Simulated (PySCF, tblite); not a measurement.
hydrogen bromide and acetonitrile

A gas-phase complex of hydrogen bromide and acetonitrile; neutral, singlet. The structure comes from a short search (6 tight-binding starts) and was relaxed by PBE0-D3(BJ)/def2-SVPD; another way of binding may lie lower. Frequencies by PBE0-D3(BJ)/def2-SVPD show no clear imaginary mode.

| part | name | SMILES | atoms | charge | multiplicity |
| --- | --- | --- | --- | --- | --- |
| 1 | hydrogen bromide | Br | 1–2 | 0 | 1 |
| 2 | acetonitrile | CC#N | 3–8 | 0 | 1 |

Coordinates in Å:
```
Br1     0.561   -0.637   -1.925
H2     -0.339   -0.307   -0.840
C3     -3.097    0.700    2.582
C4     -2.213    0.380    1.478
N5     -1.513    0.125    0.598
H6     -3.786    1.503    2.290
H7     -3.681   -0.187    2.862
H8     -2.510    1.029    3.450
```

Contacts between parts, classed by geometry: H2···N5 1.906 Å (hydrogen bond, 180°).

Interaction energies are complex less parts, with the parts frozen as they stand in it; counterpoise-corrected, in kcal/mol (PySCF).

(1) Give the interaction energy at each level run.

(2) What holds them together? Decompose the wB97M-D3(BJ)/def2-TZVPD energy: frozen parts, their antisymmetrised product, then relaxation.

The parts were also relaxed and run alone, at the levels used for the complex: vibrations by PBE0-D3(BJ)/def2-SVPD; shieldings by PBE0/pcSseg-2; core levels by delta-SCF with SCAN, pcX-2 on the ionised atom and pcseg-1 elsewhere, spin-free X2C.

Values alone: Br1–H2 bond (Å): 1.424; stretch carried by H2 (cm⁻¹, harmonic): 2682; its infrared intensity (km/mol): 15; shielding of H2 (ppm): 30.82; shielding of N5 (ppm): -38.2; shielding of Br1 (ppm): 2589.3; C3 1s core level (eV): 292.80; N5 1s core level (eV): 405.35.

(3) How do these values change when the complex forms?

(4) What are the binding energy from relaxed parts (wB97M-D3(BJ)/def2-TZVPD), and ΔH and ΔG of association at 298.15 K and 1 atm?

Results:

(1) 
| level | interaction | superposition error removed |
| --- | --- | --- |
| wB97M-D3(BJ)/def2-TZVPD | -4.67 | -0.16 |
| PBE0-D3(BJ)/def2-TZVPD | -5.79 | -0.16 |

(2) electrostatic -10.4, Pauli repulsion +13.0, orbital relaxation -6.6, dispersion correction -0.9 kcal/mol, which sum to the value before the counterpoise correction; the Pauli term holds the exchange-correlation of the frozen density too. Of the attraction, 58 % is electrostatic, 37 % is orbital relaxation, 5 % is dispersion correction.

(3) 
```tsv
property	alone	in the complex	change
Br1–H2 bond (Å)	1.424	1.448	+0.024
stretch carried by H2 (cm⁻¹, harmonic)	2682	2390	-292
its infrared intensity (km/mol)	15	1180	
shielding of H2 (ppm)	30.82	25.93	-4.89
shielding of N5 (ppm)	-38.2	-21.3	+16.9
shielding of Br1 (ppm)	2589.3	2650.7	+61.5
C3 1s core level (eV)	292.80	293.23	+0.44
N5 1s core level (eV)	405.35	405.89	+0.54
```

The core-hole state of N5 is spin-contaminated (⟨S²⟩ 0.81 against 0.75 for a pure doublet), so that value and differences from it are less sure.

(4) -4.47 kcal/mol, -3.12 with zero-point energy; ΔH -3.4 and ΔG +4.7 kcal/mol, from harmonic vibrations by PBE0-D3(BJ)/def2-SVPD with low modes damped.

Shieldings and excitations lack spin-orbit coupling, which matters at and next to atoms heavier than Zn.

The 5 runs behind this took 9.1 min in all, one thread each of Arm Neoverse V1 on a shared host, launched as `OMP_NUM_THREADS=1 python cluster_run.py task.json out`.
